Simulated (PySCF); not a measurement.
Calibrating a computed adiabatic ionisation energy

Computed at ωB97X-D3(BJ)/ma-def2-TZVP // PBE0-D3(BJ)/def2-SVP with PySCF (density fitting, grid level 2). Zero-point energies come from unscaled PBE0-D3(BJ)/def2-SVP harmonic frequencies.

```json
{"molecule": "1,1-dimethylallene, `C=C=C(C)C` (C5H8)", "computed / eV": "8.61", "measured / eV": "8.95"}
{"molecule": "1,2-pentadiene, `C=C=CCC` (C5H8)", "computed / eV": "8.92", "measured / eV": "?"}
{"molecule": "2-hexyne, `CC#CCCC` (C6H10)", "computed / eV": "9.11", "measured / eV": "9.37"}
{"molecule": "2-pentyne, `CC#CCC` (C5H8)", "computed / eV": "9.17", "measured / eV": "9.44"}
{"molecule": "1,3-butadiyne, `C#CC#C` (C4H2)", "computed / eV": "9.98", "measured / eV": "10.17"}
{"molecule": "propyne, `C#CC` (C3H4)", "computed / eV": "10.12", "measured / eV": "10.36"}
{"molecule": "isobutane, `CC(C)C` (C4H10)", "computed / eV": "10.40", "measured / eV": "10.68"}
{"molecule": "ethane, `CC` (C2H6)", "computed / eV": "11.42", "measured / eV": "11.52"}
```

Question: Fit a straight line to the complete rows and predict the measured value of 1,2-pentadiene, `C=C=CCC` (C5H8).

Answer: measured = 0.901 + 0.9327·computed (7 points, rms 0.04 eV, correlation 0.999). At 8.92 this gives 9.22 eV; the measured value is 9.25 eV, so the fit is off by 0.03.

Measured values: NIST Chemistry WebBook, evaluated or the median of agreeing entries.

Notes. isobutane: C1 and C4 are equivalent in the parent, but the relaxed radical cation is symmetry-broken (C3v to C1), as a Jahn-Teller-type distortion or an artefact of the method; its spin populations, distances and adiabatic value belong to that structure.

(1,2-pentadiene) Run with `OMP_NUM_THREADS=1 python redox_run.py task.json out` on 1 thread of Intel Xeon Platinum 8275CL @ 3.00GHz, a shared host. Structures, frequencies and single points: 14 min of wall time.
